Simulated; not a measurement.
This script for a ladder of basis sets of AlH₅N₂, SMILES [NH2][AlH][NH2] with the DFT code, driven from Python holds a mistake.

`alh5n2.py`:
```python
"""How the energy of AlH5N2 converges with the basis."""

import warnings

import dft as az

warnings.simplefilter("ignore", az.DeckWarning)

alh5n2 = (
    az.Crystal.molecule()
    .atom("N", [-0.7554, 0.5054, -1.2975])
    .atom("Al", [0.1521, 0.4511, 0.3392])
    .atom("N", [0.6553, -1.2421, 1.0228])
    .atom("H", [-1.6346, 0.0609, -1.1652])
    .atom("H", [-1.0312, 1.5497, -1.4848])
    .atom("H", [0.5117, 1.8072, 1.1349])
    .atom("H", [0.4235, -1.96, 0.341])
    .atom("H", [1.7707, -1.2293, 1.0539])
)

job = (
    alh5n2.calculation()
    .functional("B3LYP", dispersion="d4")
    .charge(1)
)

energies = {}
for basis in ["cc-pVDZ", "cc-pVTZ"]:
    report = job.basis(gaussian=basis).run(threads=1, backend="cpu").report
    size = report["n_frozen"] + report["n_occupied"][0] + report["n_virtual"][0]
    energies[basis] = (report["reference_energy_ev"] / 27.211386246, report["free_energy_ev"] / 27.211386246)
    print(f"{basis:14s} {size:4d} orbitals  reference {energies[basis][0]:14.6f} Ha  total {energies[basis][1]:14.6f} Ha")

last = energies["cc-pVTZ"][1]
for basis, (_, total) in energies.items():
    print(f"{basis:14s} lies {27.211386 * (total - last):9.4f} eV above cc-pVTZ")
```

```console
$ python alh5n2.py
cc-pVDZ          71 orbitals  reference    -354.654494 Ha  total    -354.659557 Ha
cc-pVTZ         164 orbitals  reference    -354.713368 Ha  total    -354.718432 Ha
cc-pVDZ        lies    1.6021 eV above cc-pVTZ
cc-pVTZ        lies    0.0000 eV above cc-pVTZ
```

The script ran to its end, but the result can't be trusted. Why?

The fault: the net charge is wrong for this system. Mended:

```diff
--- before
+++ after
@@ -20,7 +20,3 @@
 
-job = (
-    alh5n2.calculation()
-    .functional("B3LYP", dispersion="d4")
-    .charge(1)
-)
+job = alh5n2.calculation().functional("B3LYP", dispersion="d4")
```

The mended script runs so:

```console
$ python alh5n2.py
cc-pVDZ          71 orbitals  reference    -354.996762 Ha  total    -355.002922 Ha
cc-pVTZ         164 orbitals  reference    -355.062609 Ha  total    -355.068769 Ha
cc-pVDZ        lies    1.7918 eV above cc-pVTZ
cc-pVTZ        lies    0.0000 eV above cc-pVTZ
```

Notes:
- The drop along the ladder measures the basis error, and is no property of the molecule.
- The geometry is a force-field or estimated start, not a minimum of this method, and the last set is no limit. Much of the fall in a total is atomic energy, which cancels in bond and reaction energies.
- Total less reference energy is the dispersion correction.
- b3lyp holds the VWN-RPA fit, as in Gaussian; the form of ORCA and Turbomole is b3lyp5.
- For Al to Cl the sets with a tight d function, cc-pV(X+d)Z, are usual.
- Timing: 5.5 s on 1 thread of Arm Neoverse V1 (shared host), peak memory 0.33 GiB.
